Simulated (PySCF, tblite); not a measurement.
# Nitroaniline (C6H6N2O2): geometry, infrared bands and NMR shifts

Aim: predict the infrared bands and NMR shifts of Nitroaniline (C6H6N2O2) (`Nc1ccc([N+](=O)[O-])cc1`).

Programs: tblite 0.8.0 and PySCF 2.14.0, with density-fitted response routines of our own. Each step states its level of theory. These are calculated values for one molecule in the gas phase, unless marked as measured. Atoms are numbered from 0 throughout.

### 1 The molecule as given

16 atoms, charge 0, multiplicity 1; geometry from: force field or distance geometry start.

Bonds of the start (Å): N0–C1 1.43, C1–C2 1.41, C2–C3 1.38, C3–C4 1.38, C4–N5 1.44, N5–O6 1.27, N5–O7 1.39, C4–C8 1.38, C8–C9 1.39, C9–C1 1.38, N0–H10 1.05, N0–H11 1.07, C2–H12 1.10, C3–H13 1.10, C8–H14 1.09, C9–H15 1.08.

### 2 Relaxing the molecule with GFN2-xTB

Job settings and geometry (Å):

```
{"job": {"kind": "relax", "xc": "GFN2-xTB", "basis": "xTB"}, "charge": 0, "multiplicity": 1}
N     -2.835100     0.011600    -0.048600
C     -1.406800     0.056100    -0.025200
C     -0.713800    -1.143400    -0.297000
C      0.667000    -1.150400    -0.291100
C      1.373100    -0.008100     0.022100
N      2.813800     0.004500     0.038100
O      3.433800     1.075600     0.311800
O      3.540200    -1.155100    -0.232800
C      0.672400     1.145600     0.291300
C     -0.716200     1.209500     0.287800
H     -3.395800     0.556900    -0.748400
H     -3.315300    -0.603000     0.684200
H     -1.298900    -2.050300    -0.525800
H      1.197000    -2.091000    -0.508300
H      1.248300     2.037200     0.520000
H     -1.271300     2.113400     0.510500
```

Run with:

```sh
$ OMP_NUM_THREADS=1 python probes_run.py task.json out
```

The driver reads the jobs from task.json and runs them one after another.

The program printed:

```text
step      E/eV     max force
  0    -808.76897    6.704
  1    -809.71800    2.139
  2    -809.78250    3.055
  3    -809.84744    0.804
  4    -809.87936    0.722
  5    -809.91963    0.606
  6    -809.95279    0.497
  7    -809.97643    0.493
  8    -810.00725    0.674
  9    -810.04466    0.910
 10    -810.08814    0.846
 11    -810.14147    0.626
 12    -810.19175    0.599
 13    -810.23531    0.616
 14    -810.26599    0.962
 15    -810.27176    1.221
 16    -810.32052    0.504
 17    -810.34440    0.450
 18    -810.37026    0.609
 19    -810.39061    0.338
 20    -810.40799    0.378
 21    -810.41868    0.366
 22    -810.42487    0.243
 23    -810.43184    0.179
 24    -810.43852    0.170
 25    -810.44216    0.150
 26    -810.44579    0.203
 27    -810.44791    0.101
 28    -810.44907    0.111
 29    -810.45005    0.097
 30    -810.45092    0.075
 31    -810.45181    0.061
 32    -810.45255    0.071
 33    -810.45331    0.058
 34    -810.45394    0.044
 35    -810.45432    0.050
 36    -810.45452    0.042
 37    -810.45467    0.032
 38    -810.45480    0.030
 39    -810.45488    0.019
 40    -810.45492    0.016
 41    -810.45495    0.012
 42    -810.45499    0.015
 43    -810.45502    0.022
 44    -810.45506    0.017
 45    -810.45508    0.011
 46    -810.45510    0.011
 47    -810.45511    0.011
 48    -810.45513    0.013
 49    -810.45514    0.010
```

Step by step: (not every step is listed)

| step | energy from step 0 (eV) | largest force (eV/Å) |
| --- | --- | --- |
| 0 | 0.0000 | 6.7036 |
| 1 | -0.9490 | 2.1385 |
| 2 | -1.0135 | 3.0547 |
| 3 | -1.0785 | 0.8043 |
| 4 | -1.1104 | 0.7217 |
| 5 | -1.1507 | 0.6062 |
| 6 | -1.1838 | 0.4974 |
| 7 | -1.2075 | 0.4932 |
| 8 | -1.2383 | 0.6738 |
| 11 | -1.3725 | 0.6258 |
| 14 | -1.4970 | 0.9616 |
| 17 | -1.5754 | 0.4497 |
| 20 | -1.6390 | 0.3784 |
| 23 | -1.6629 | 0.1791 |
| 26 | -1.6768 | 0.2028 |
| 29 | -1.6811 | 0.0969 |
| 32 | -1.6836 | 0.0714 |
| 35 | -1.6854 | 0.0500 |
| 38 | -1.6858 | 0.0300 |
| 41 | -1.6860 | 0.0122 |
| 44 | -1.6861 | 0.0172 |
| 45 | -1.6861 | 0.0115 |
| 46 | -1.6861 | 0.0112 |
| 47 | -1.6861 | 0.0112 |
| 48 | -1.6862 | 0.0132 |
| 49 | -1.6862 | 0.0100 |

Distances of close pairs at the start and the end, largest changes first:

| bond | before (Å) | after (Å) | change (Å) |
| --- | --- | --- | --- |
| N5–O7 | 1.395 | 1.218 | -0.177 |
| N0–C1 | 1.429 | 1.357 | -0.072 |
| N0–H11 | 1.070 | 1.004 | -0.066 |
| N5–O6 | 1.268 | 1.218 | -0.050 |
| N0–H10 | 1.050 | 1.004 | -0.046 |
| C2–H12 | 1.103 | 1.080 | -0.024 |
| C1–C9 | 1.380 | 1.404 | +0.023 |
| C3–H13 | 1.101 | 1.079 | -0.022 |

The end geometry stands in the next job.

### 3 Harmonic vibrations with GFN2-xTB

Job settings and geometry (Å):

```
{"job": {"kind": "ir", "xc": "GFN2-xTB", "basis": "xTB"}, "charge": 0, "multiplicity": 1}
N     -2.775207     0.002967     0.035998
C     -1.418197     0.004574     0.001244
C     -0.708977    -1.187342    -0.214750
C      0.663729    -1.193722    -0.207911
C      1.360921    -0.006627     0.014808
N      2.785397    -0.012500     0.021974
O      3.359551     1.035731     0.254803
O      3.353143    -1.065522    -0.204839
C      0.671082     1.186206     0.229621
C     -0.701546     1.191208     0.221143
H     -3.273037     0.874302     0.063774
H     -3.278599    -0.818007    -0.248035
H     -1.256230    -2.102285    -0.385385
H      1.220159    -2.103527    -0.373231
H      1.232995     2.092509     0.395023
H     -1.242783     2.110981     0.384353
```

The program printed:

```text
mode    cm-1     km/mol
  1      58.8      0.03
  2     101.4      1.28
  3     206.7      1.14
  4     232.9    285.70
  5     282.0     61.01
  6     351.3      1.83
  7     371.0      1.14
  8     371.2      2.44
  9     459.3      3.04
 10     464.6      2.33
 11     545.6      0.19
 12     607.6      0.65
 13     626.0     14.98
 14     651.1      5.23
 15     734.4     67.95
 16     795.9     23.74
 17     822.4     17.09
 18     854.3      0.09
 19     880.2     28.32
 20     915.1      0.65
 21     921.5      0.04
 22     986.7      5.40
 23    1004.6      1.14
 24    1129.7      5.28
 25    1143.5    109.96
 26    1195.4     11.09
 27    1264.6      0.30
 28    1323.7    807.36
 29    1335.7    336.76
 30    1363.8      1.05
 31    1443.1      3.41
 32    1456.5     16.51
 33    1517.1    144.69
 34    1565.4      0.14
 35    1603.9    350.60
 36    1634.0    369.22
 37    3086.9     27.52
 38    3088.9     15.09
 39    3106.0      6.18
 40    3107.1      2.65
 41    3493.0     51.06
 42    3554.7      6.79
```

Which atoms move in the most intense modes:

| cm⁻¹ | km/mol | atoms |
| --- | --- | --- |
| 233 | 285.7 | H10 32 %, H11 31 %, N0 26 % |
| 734 | 68.0 | N5 51 %, C4 16 % |
| 1144 | 110.0 | C4 32 %, H13 25 %, H14 24 % |
| 1324 | 807.4 | N5 20 %, C1 18 %, C4 12 % |
| 1336 | 336.8 | N5 30 %, O7 16 %, O6 16 % |
| 1517 | 144.7 | C1 27 %, N0 20 %, C8 10 %, C3 10 % |
| 1604 | 350.6 | C9 22 %, C2 22 %, C8 16 %, C3 16 % |
| 1634 | 369.2 | N5 65 %, O6 16 %, O7 16 % |

### 4 NMR shieldings: PBE0/pcSseg-1

Same as in step 3 but for these lines:

```diff
@@ -1,2 +1,2 @@
-{"job": {"kind": "ir", "xc": "GFN2-xTB", "basis": "xTB"}, "charge": 0, "multiplicity": 1}
+{"job": {"kind": "nmr", "xc": "PBE0", "basis": "pcSseg-1"}, "charge": 0, "multiplicity": 1}
 N     -2.775207     0.002967     0.035998
```

Level: GIAO PBE0/pcSseg-1 NMR shielding, non-relativistic, gas phase.

The program printed:

```text
coarse grid: 14536 points
cycle   1  E = -491.1895956366  dE =  2.375e+00  |g| = 1.166e+00  |ddm| = 4.231e+00
cycle   2  E = -490.7192602379  dE =  4.703e-01  |g| = 2.089e+00  |ddm| = 2.313e+00
cycle   3  E = -491.4338771672  dE = -7.146e-01  |g| = 1.437e-01  |ddm| = 1.512e+00
cycle   4  E = -491.4359156187  dE = -2.038e-03  |g| = 1.150e-01  |ddm| = 2.775e-01
cycle   5  E = -491.4391809874  dE = -3.265e-03  |g| = 3.402e-02  |ddm| = 1.344e-01
cycle   6  E = -491.4394623094  dE = -2.813e-04  |g| = 5.315e-03  |ddm| = 3.495e-02
cycle   7  E = -491.4394690009  dE = -6.691e-06  |g| = 1.986e-03  |ddm| = 6.793e-03
final grid: 143880 points
cycle   8  E = -491.5150376687  dE = -2.569e-05  |g| = 1.465e-02  |ddm| = 5.716e-02
cycle   9  E = -491.5149715709  dE =  6.610e-05  |g| = 2.396e-02  |ddm| = 3.297e-02
cycle  10  E = -491.5150791901  dE = -1.076e-04  |g| = 2.026e-03  |ddm| = 2.063e-02
cycle  11  E = -491.5150799509  dE = -7.609e-07  |g| = 4.551e-04  |ddm| = 1.561e-03
cycle  12  E = -491.5150799759  dE = -2.494e-08  |g| = 3.418e-04  |ddm| = 7.140e-04
cycle  13  E = -491.5150799979  dE = -2.206e-08  |g| = 9.041e-05  |ddm| = 3.045e-04
cycle  14  E = -491.5150799995  dE = -1.535e-09  |g| = 3.380e-05  |ddm| = 1.084e-04
cycle  15  E = -491.5150799997  dE = -2.410e-10  |g| = 1.075e-05  |ddm| = 3.757e-05
converged SCF energy = -491.5150799997

GIAO shielding tensors (ppm)
atom      isotropic    diamagn.    paramagn.     s11        s22        s33       span
  0 N      182.594     315.548    -132.954    139.035    166.862    241.885    102.850
  1 C       30.887     254.478    -223.590    -59.683     -1.615    153.961    213.644
  2 C       72.615     254.835    -182.220     -8.255     63.534    162.565    170.820
  3 C       51.559     252.932    -201.373    -44.351     21.500    177.528    221.879
  4 C       45.615     256.300    -210.685    -18.229     37.397    117.676    135.905
  5 N     -126.691     309.833    -436.524   -266.381   -174.319     60.627    327.008
  6 O     -270.425     397.455    -667.880   -600.162   -415.828    204.715    804.876
  7 O     -270.401     397.461    -667.862   -600.123   -415.788    204.706    804.829
  8 C       51.579     252.928    -201.348    -44.333     21.532    177.538    221.871
  9 C       72.597     254.845    -182.249     -8.315     63.573    162.533    170.848
 10 H       27.629      30.855      -3.225     21.006     26.330     35.552     14.546
 11 H       27.628      30.842      -3.213     20.999     26.331     35.555     14.556
 12 H       25.118      32.143      -7.026     21.221     25.518     28.615      7.394
 13 H       23.135      29.890      -6.755     19.573     23.309     26.522      6.949
 14 H       23.139      29.893      -6.754     19.577     23.313     26.527      6.950
 15 H       25.119      32.153      -7.034     21.222     25.515     28.619      7.397
```

Wall time 32 s (1 thread, shared host).

Shifts follow as δ = σ(reference) − σ, with reference shieldings (ppm) from runs at the same level and on the same kind of geometry: ¹H TMS 31.72, ¹³C TMS 186.9, ¹⁵N NH3 267.7, ¹⁷O H2O 336.1. The references are single molecules in the gas phase, so shifts against H2O, NH3, PH3, H3PO4 or CFCl3 are not on the usual liquid scales and can be off by tens of ppm. Atoms listed in one row are averaged.

| atoms | environment | σ (ppm) | δ (ppm) | δ scaled to CDCl3 |
| --- | --- | --- | --- | --- |
| C1 | aromatic carbon bearing nitrogen | 30.9 | 156.0 | 150.4 |
| C4 | aromatic carbon bearing nitrogen | 45.6 | 141.3 | 136.0 |
| C3, C8 | aromatic CH | 51.6 | 135.4 | 130.2 |
| C2, C9 | aromatic CH | 72.6 | 114.3 | 109.7 |
| H13, H14 | hydrogen on an aromatic CH | 23.14 | 8.58 | 8.19 |
| H12, H15 | hydrogen on an aromatic CH | 25.12 | 6.60 | 6.33 |
| H10, H11 | hydrogen on an aniline-type nitrogen | 27.63 | 4.09 | – |
| N5 | nitro nitrogen | -126.7 | 394.4 | – |
| N0 | aniline-type nitrogen | 182.6 | 85.1 | – |
| O6, O7 | oxygen bonded to N | -270.4 | 606.5 | – |

The scaled column applies a straight-line fit of computed shieldings to shifts measured in CDCl3 (root-mean-square error 0.16 ppm for H, 1.9 ppm for C).

The run also stored atomic charges by several schemes (e):

| atoms | Mulliken | IAO | Hirshfeld | ESP fit |
| --- | --- | --- | --- | --- |
| N0 | -0.38 | -0.48 | -0.17 | -0.82 |
| C1 | 0.07 | 0.15 | 0.07 | 0.39 |
| C2, C9 | -0.05 | -0.20 | -0.07 | -0.27 |
| C3, C8 | -0.01 | -0.12 | -0.04 | -0.21 |
| C4 | 0.07 | -0.02 | 0.00 | 0.05 |
| N5 | 0.23 | 0.57 | 0.23 | 0.72 |
| O6, O7 | -0.33 | -0.41 | -0.20 | -0.45 |

Mayer bond orders: N0–C1 1.24, C1–C2 1.29, C2–C3 1.51, C3–C4 1.36, C4–N5 0.81, N5–O6 1.56, N5–O7 1.56, C4–C8 1.36, C8–C9 1.51, C9–C1 1.29.

Ring of atoms C1, C2, C3, C4, C8, C9: NICS(0) -7.9, NICS(1) -9.5, NICS(1)zz -21.5 ppm (means of both faces).

### 5 Summary of results

```
                                                               quantity                           value
                              strongest single infrared mode (GFN2-xTB)           1324 cm⁻¹, 807 km/mol
                                           zero-point energy (GFN2-xTB)                   72.4 kcal/mol
¹³C shifts against TMS (PBE0/pcSseg-1, means over atoms taken as alike)  156.0, 141.3, 135.4, 114.3 ppm
 ¹H shifts against TMS (PBE0/pcSseg-1, means over atoms taken as alike)            8.58, 6.60, 4.09 ppm
                                 ¹⁵N shifts against NH3 (PBE0/pcSseg-1)                 394.4, 85.1 ppm
¹⁷O shifts against H2O (PBE0/pcSseg-1, means over atoms taken as alike)                       606.5 ppm
```

In words: Over 49 steps the energy fell by 1.686 eV; of the close pairs, N5–O7 changed most, 1.395 to 1.218 Å. No mode is imaginary among the 42: a minimum at this level. The strongest single mode, at 1324 cm⁻¹, is spread over many atoms; the largest shares are those of N5, C1. GFN2-xTB is a fitted tight-binding method: band positions and strengths are rough. Its intensities can rank the bands wrongly. At PBE0/pcSseg-1: Shielding is most anisotropic at O6, O7 (span 805 ppm, paramagnetic term -668 ppm). NICS(1)zz of -22 ppm above the planar ring from C1 marks a diatropic (aromatic) ring current.
